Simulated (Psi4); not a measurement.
# UM06-L/aug-cc-pVDZ run of CH5Si (SMILES C[SiH2])

What is the vertical doublet–quartet gap of CH5Si at UM06-L/aug-cc-pVDZ? 

The calculation is run with Psi4 1.11.

1 further run of the same task is left out (it didn't finish).

### Step 1. Starting point

CH5Si: 7 atoms, total charge 0, spin state doublet. SMILES: `C[SiH2]`. The coordinates come from a PBE0-D4/def2-TZVP relaxation.

Bond lengths: C1–Si2 1.875 Å, C1–H3 1.094 Å, C1–H4 1.092 Å, C1–H5 1.092 Å, Si2–H6 1.491 Å, Si2–H7 1.490 Å. Angles: C1–Si2–H6 111.8°, C1–Si2–H7 111.8°, Si2–C1–H3 110.5°, Si2–C1–H4 110.8°, Si2–C1–H5 110.8°, H6–Si2–H7 109.5°, H3–C1–H4 108.1°, H3–C1–H5 108.2°, H4–C1–H5 108.3°.

### Step 2. Energy and forces at UM06-L/aug-cc-pVDZ

ch5si_ase.py

```python
import numpy as np
from ase.calculators.psi4 import Psi4
from ase import Atoms

a = Atoms(['C', 'Si', 'H', 'H', 'H', 'H', 'H'], positions=[
    [-0.122600, -0.803200, 0.095200],
    [0.176200, 1.034800, 0.314000],
    [-0.204800, -1.054900, -0.966600],
    [0.699200, -1.383300, 0.519500],
    [-1.047100, -1.107700, 0.589500],
    [-0.951500, 1.846400, -0.225700],
    [1.450600, 1.468000, -0.326000],
])
calc = Psi4(atoms=a, method='m06-l', basis='aug-cc-pVDZ', memory='2200MB', num_threads=1, charge=0, multiplicity=2, label='calc', reference='uks')
calc.psi4.set_options({'puream': True, 'e_convergence': 1e-09, 'd_convergence': 1e-08, 'scf_type': 'pk', 'dft_radial_points': 99, 'dft_spherical_points': 590, 'maxiter': 100})
a.calc = calc

forces = a.get_forces()
print(f'energy: {a.get_potential_energy():.6f} eV')
print('forces / eV A^-1')
print(np.round(forces, 5))
```

Launch:

```sh
$ python ch5si_ase.py
```

calc.dat:

```text
[...]
  Running in c1 symmetry.
[...]
  Nuclear repulsion =   55.683077117445883
[...]
  Multiplicity = 2
[...]
  Nalpha       = 13
  Nbeta        = 12
[...]
    Number of basis functions: 95
[...]
   @UKS iter   1:  -330.21951063520930   -2.48586e-01   8.04940e-03 DIIS/ADIIS
[...]
   @UKS iter  12:  -330.54377931956680   -3.75167e-12   3.04987e-09 DIIS
[...]
   @S^2 Observed:                7.534144718E-01
[...]
    Orbital Energies [Eh]
    ---------------------
    Alpha Occupied:
       1A    -65.839187     2A    -10.051426     3A     -5.245493
       4A     -3.558079     5A     -3.553768     6A     -3.553590
       7A     -0.672665     8A     -0.478398     9A     -0.381526
      10A     -0.379335    11A     -0.311605    12A     -0.304078
      13A     -0.179723
    Alpha Virtual:
      14A     -0.009190    15A      0.004204    16A      0.012796
      17A      0.014665    18A      0.032931    19A      0.037606
      20A      0.043504    21A      0.047118    22A      0.073103
      23A      0.075780    24A      0.086193    25A      0.101370
[...]
  @UKS Final Energy:  -330.54377931956680
   => Energetics <=
    Nuclear Repulsion Energy =             55.6830771174458832
    One-Electron Energy =                -565.7067183966735229
    Two-Electron Energy =                 207.6673125790376844
    DFT Exchange-Correlation Energy =     -28.1874506193768006
    Empirical Dispersion Energy =           0.0000000000000000
    VV10 Nonlocal Energy =                  0.0000000000000000
    Total Energy =                       -330.5437793195667950
[...]
 Multipole Moments:
 ------------------------------------------------------------------------------------
     Multipole            Electronic (a.u.)      Nuclear  (a.u.)        Total (a.u.)
 ------------------------------------------------------------------------------------
 L = 1.  Multiply by 2.5417464519 to convert [e a0] to [Debye]
 Dipole X            :          0.3470410           -0.4025339           -0.0554929
 Dipole Y            :          1.8540894           -2.1903070           -0.3362176
 Dipole Z            :          1.3084893           -1.3721925           -0.0637032
 Magnitude           :                                                    0.3466697
[...]
  -Total Gradient:
     Atom            X                  Y                   Z
    ------   -----------------  -----------------  -----------------
       1       -0.000440871489    -0.002356694128    -0.000550075595
       2       -0.000325758374    -0.001603475655    -0.002710952721
       3        0.000379966280     0.001589275900     0.003062198663
       4       -0.001969358525     0.002439836305    -0.000915066081
       5        0.002581536584     0.001736829357    -0.001115665242
       6        0.001689369170    -0.001199282488     0.000991299214
       7       -0.001923611228    -0.000640546975     0.001153655767
[...]
```

On the terminal:

```text
energy: -8994.554377 eV
forces / eV A^-1
[[ 0.02267  0.12119  0.02829]
 [ 0.01675  0.08245  0.1394 ]
 [-0.01954 -0.08172 -0.15746]
 [ 0.10127 -0.12546  0.04705]
 [-0.13275 -0.08931  0.05737]
 [-0.08687  0.06167 -0.05097]
 [ 0.09892  0.03294 -0.05932]]
```

Wall time 1.8 min (1 thread of Intel Xeon Platinum 8259CL at 2.50GHz (Skylake/Cascade Lake), shared host); peak memory 1.4 GiB.

### Step 3. The quartet

calc.inp

```
memory 2.2 GB

molecule mol {
  0 4
  C
  Si 1 R2
  H 1 R3 2 A3
  H 1 R4 3 A4 2 D4
  H 1 R5 4 A5 3 D5
  H 2 R6 1 A6 5 D6
  H 2 R7 6 A7 1 D7

  R2 = 1.87494
  R3 = 1.094317
  A3 = 110.52863
  R4 = 1.091743
  A4 = 108.14509
  D4 = -121.48438
  R5 = 1.091674
  A5 = 108.25734
  D5 = 116.95988
  R6 = 1.490529
  A6 = 111.77425
  D6 = -58.24645
  R7 = 1.490422
  A7 = 109.46142
  D7 = 124.39949
  symmetry c1
}

set globals {
  reference uks
  puream true
  e_convergence 1e-09
  d_convergence 1e-08
  scf_type pk
  dft_radial_points 99
  dft_spherical_points 590
  maxiter 100
}

e_tot, wfn = gradient("m06-l/aug-cc-pVDZ", return_wfn=True)
oeprop(wfn, "WIBERG_LOWDIN_INDICES", "DIPOLE", "LOWDIN_CHARGES", title="M06-L")
```

Launch:

```sh
$ psi4 -i calc.inp -o calc.out -n 1
```

calc.out (excerpt; [...] marks lines left out):

```text
[...]
  Running in c1 symmetry.
[...]
  Nuclear repulsion =   55.683071782465383
[...]
  Multiplicity = 4
[...]
  Nalpha       = 14
  Nbeta        = 11
[...]
    Number of basis functions: 95
[...]
   @UKS iter   1:  -329.79335999565495    1.77564e-01   9.02261e-03 DIIS/ADIIS
[...]
   @UKS iter  45:  -330.24685688135492    1.50123e-10   8.89297e-09 DIIS
[...]
   @S^2 Observed:                3.756295711E+00
[...]
  @UKS Final Energy:  -330.24685688135492
   => Energetics <=
    Nuclear Repulsion Energy =             55.6830717824653831
    One-Electron Energy =                -563.6764815929263932
    Two-Electron Energy =                 205.7759816957552630
    DFT Exchange-Correlation Energy =     -28.0294287666491471
    Empirical Dispersion Energy =           0.0000000000000000
    VV10 Nonlocal Energy =                  0.0000000000000000
    Total Energy =                       -330.2468568813549155
[...]
  -Total Gradient:
     Atom            X                  Y                   Z
    ------   -----------------  -----------------  -----------------
       1        0.000049014562    -0.017480905114     0.106882924797
       2       -0.000033762346     0.023598413451    -0.095483332821
       3        0.000008471112    -0.017092357642    -0.006311227666
       4       -0.019212621554     0.008897071512    -0.015958182439
       5        0.019195183297     0.008889970441    -0.015927331060
       6        0.012891737165    -0.003352559802     0.013381506064
       7       -0.012897876769    -0.003401815641     0.013371369619
[...]
 Multipole Moments:
 ------------------------------------------------------------------------------------
     Multipole            Electronic (a.u.)      Nuclear  (a.u.)        Total (a.u.)
 ------------------------------------------------------------------------------------
 L = 1.  Multiply by 2.5417464519 to convert [e a0] to [Debye]
 Dipole X            :         -0.0031230           -0.0019663           -0.0050893
 Dipole Y            :         -1.4084905            1.1039403           -0.3045502
 Dipole Z            :          2.3759725           -2.3714353            0.0045373
 Magnitude           :                                                    0.3046265
[...]
```

Wall time 5.3 min (1 thread of Intel Xeon Platinum 8259CL at 2.50GHz (Skylake/Cascade Lake), shared host); peak memory 1.4 GiB.

### Step 4. What came out

At UM06-L/aug-cc-pVDZ:

```
                                        quantity          value
                           doublet: total energy  -330.54378 Eh
                          doublet: dipole moment         0.88 D
     doublet: HOMO energy (highest over α and β)       -4.89 eV
      doublet: LUMO energy (lowest over α and β)       -3.03 eV
                                   doublet: ⟨S²⟩          0.753
               doublet: largest force on an atom     0.178 eV/Å
                           quartet: total energy  -330.24686 Eh
                          quartet: dipole moment         0.77 D
     quartet: HOMO energy (highest over α and β)       -1.66 eV
                                   quartet: ⟨S²⟩          3.756
               quartet: largest force on an atom     5.569 eV/Å
vertical energy of the quartet above the doublet       8.080 eV
```

In words: At this shape the quartet lies 8.08 eV (186 kcal/mol) above the doublet.
